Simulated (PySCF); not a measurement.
PySCF input (HF/def2-TZVPD):

```python
from pyscf import gto, scf, dft

mol = gto.M(
    atom='''
    O     0.00099809    0.01389308    1.14711140
    C     0.00924645    1.12452499    0.24677396
    C    -0.00831003   -1.06235820    0.31731738
    C     0.00561935    0.80061591   -1.07178213
    C    -0.00608590   -0.66131746   -0.98413576
    H     0.01719716    2.05952955    0.79186404
    H    -0.01570943   -2.02795876    0.80476096
    H    -0.01229172   -1.35150690   -1.82255693
    ''',
    basis='def2-tzvpd',
    charge=-1,
    spin=0,
    verbose=4,
)

mf = scf.RHF(mol).density_fit(auxbasis='def2-universal-jkfit')
mf.conv_tol = 1e-9
mf.max_cycle = 100
mf.max_memory = 1500
mf.kernel()
if not mf.converged:
    mf = mf.newton()
    mf.kernel(mf.make_rdm1())
mf.analyze()
```

End of the output:

```
Extra cycle  E= -228.058155640574  delta_E= -5.41e-11  |g|= 4.85e-06  |ddm|= 0.000102
converged SCF energy = -228.058155640574
**** SCF Summaries ****
Total Energy =                        -228.058155640573688
Nuclear Repulsion Energy =             150.518314163911981
One-electron Energy =                 -615.442263947173387
Two-electron Energy =                  236.865794142687690
Two-electron Coulomb Energy =          267.045604196643524
DFT Exchange-Correlation Energy =      -30.179810053955833
HOMO-LUMO gap [eV] =                     8.088518052940037
**** MO energy ****
MO #1   energy= -20.4065309337305  occ= 2
MO #2   energy= -11.0892153386625  occ= 2
MO #3   energy= -11.0511744970168  occ= 2
MO #4   energy= -11.0256843567249  occ= 2
MO #5   energy= -10.9643792991256  occ= 2
MO #6   energy= -1.2261960478605   occ= 2
MO #7   energy= -0.850485315430934 occ= 2
MO #8   energy= -0.774516913752677 occ= 2
MO #9   energy= -0.573758817593913 occ= 2
MO #10  energy= -0.554401604906063 occ= 2
MO #11  energy= -0.495430481880867 occ= 2
MO #12  energy= -0.415146478193602 occ= 2
MO #13  energy= -0.388554295643807 occ= 2
MO #14  energy= -0.348293079797287 occ= 2
MO #15  energy= -0.305189240441024 occ= 2
MO #16  energy= -0.17169815577326  occ= 2
MO #17  energy= -0.111053716159768 occ= 2
MO #18  energy= -0.103626692932363 occ= 2
MO #19  energy= 0.193620865387345  occ= 0
MO #20  energy= 0.219433791007937  occ= 0
MO #21  energy= 0.23114506338389   occ= 0
MO #22  energy= 0.254193680000892  occ= 0
MO #23  energy= 0.254733166492587  occ= 0
MO #24  energy= 0.261664521353824  occ= 0
MO #25  energy= 0.285765631654708  occ= 0
MO #26  energy= 0.304175213200894  occ= 0
MO #27  energy= 0.329678339517056  occ= 0
MO #28  energy= 0.35287327084486   occ= 0
MO #29  energy= 0.359214885552134  occ= 0
MO #30  energy= 0.378364047302947  occ= 0
MO #31  energy= 0.382168087800376  occ= 0
MO #32  energy= 0.386459313020922  occ= 0
MO #33  energy= 0.419987889474329  occ= 0
MO #34  energy= 0.426097497198126  occ= 0
MO #35  energy= 0.443989071514463  occ= 0
MO #36  energy= 0.456032791866507  occ= 0
MO #37  energy= 0.470346724393883  occ= 0
MO #38  energy= 0.474478241974211  occ= 0
MO #39  energy= 0.492846952166186  occ= 0
MO #40  energy= 0.508817426048483  occ= 0
MO #41  energy= 0.51558006532739   occ= 0
MO #42  energy= 0.526285333546933  occ= 0
MO #43  energy= 0.534748073961401  occ= 0
MO #44  energy= 0.535749637889936  occ= 0
MO #45  energy= 0.541320247279106  occ= 0
MO #46  energy= 0.54801993045725   occ= 0
MO #47  energy= 0.558039707838183  occ= 0
MO #48  energy= 0.571056045611973  occ= 0
MO #49  energy= 0.585604003986628  occ= 0
MO #50  energy= 0.592749550336145  occ= 0
MO #51  energy= 0.598378059375598  occ= 0
MO #52  energy= 0.604082651804101  occ= 0
MO #53  energy= 0.612867888902278  occ= 0
MO #54  energy= 0.632415445746557  occ= 0
MO #55  energy= 0.633178696914217  occ= 0
MO #56  energy= 0.654378812426919  occ= 0
MO #57  energy= 0.672294644669908  occ= 0
MO #58  energy= 0.672354877503952  occ= 0
MO #59  energy= 0.715065927526464  occ= 0
MO #60  energy= 0.719414621799213  occ= 0
MO #61  energy= 0.738370128860295  occ= 0
MO #62  energy= 0.741043936538002  occ= 0
MO #63  energy= 0.754022970584307  occ= 0
MO #64  energy= 0.760396485420045  occ= 0
MO #65  energy= 0.787062741748056  occ= 0
MO #66  energy= 0.829467043690731  occ= 0
MO #67  energy= 0.840232544214769  occ= 0
MO #68  energy= 0.848124548721005  occ= 0
MO #69  energy= 0.848585841220557  occ= 0
MO #70  energy= 0.85973693330583   occ= 0
MO #71  energy= 0.882221222330509  occ= 0
MO #72  energy= 0.886276807903585  occ= 0
MO #73  energy= 0.886430719156294  occ= 0
MO #74  energy= 0.91430632848849   occ= 0
MO #75  energy= 0.949153078027513  occ= 0
MO #76  energy= 0.969247674155158  occ= 0
MO #77  energy= 0.973324134513662  occ= 0
MO #78  energy= 0.995258431493453  occ= 0
MO #79  energy= 1.00721031976836   occ= 0
MO #80  energy= 1.00831327319132   occ= 0
MO #81  energy= 1.04129658080126   occ= 0
MO #82  energy= 1.04711945288765   occ= 0
MO #83  energy= 1.06103062194766   occ= 0
MO #84  energy= 1.06881116713705   occ= 0
MO #85  energy= 1.09067182330206   occ= 0
MO #86  energy= 1.12846047784151   occ= 0
MO #87  energy= 1.1306023254537    occ= 0
MO #88  energy= 1.13760069859354   occ= 0
MO #89  energy= 1.17173160674459   occ= 0
MO #90  energy= 1.22179918429259   occ= 0
MO #91  energy= 1.2238338169423    occ= 0
MO #92  energy= 1.28528063437346   occ= 0
MO #93  energy= 1.32109369597494   occ= 0
MO #94  energy= 1.33629924434195   occ= 0
MO #95  energy= 1.41095166627554   occ= 0
MO #96  energy= 1.43009010714635   occ= 0
MO #97  energy= 1.44912370515769   occ= 0
MO #98  energy= 1.4566045975088    occ= 0
MO #99  energy= 1.53183501811043   occ= 0
MO #100 energy= 1.55730644876115   occ= 0
MO #101 energy= 1.57394794490401   occ= 0
MO #102 energy= 1.62875755987522   occ= 0
MO #103 energy= 1.63491652192612   occ= 0
MO #104 energy= 1.64316718425822   occ= 0
MO #105 energy= 1.66025345913812   occ= 0
MO #106 energy= 1.74088266359385   occ= 0
MO #107 energy= 1.78349652961921   occ= 0
[...]
```

It need not be the lowest isomer of its formula. Whether it binds its extra electron was not tested at this geometry.
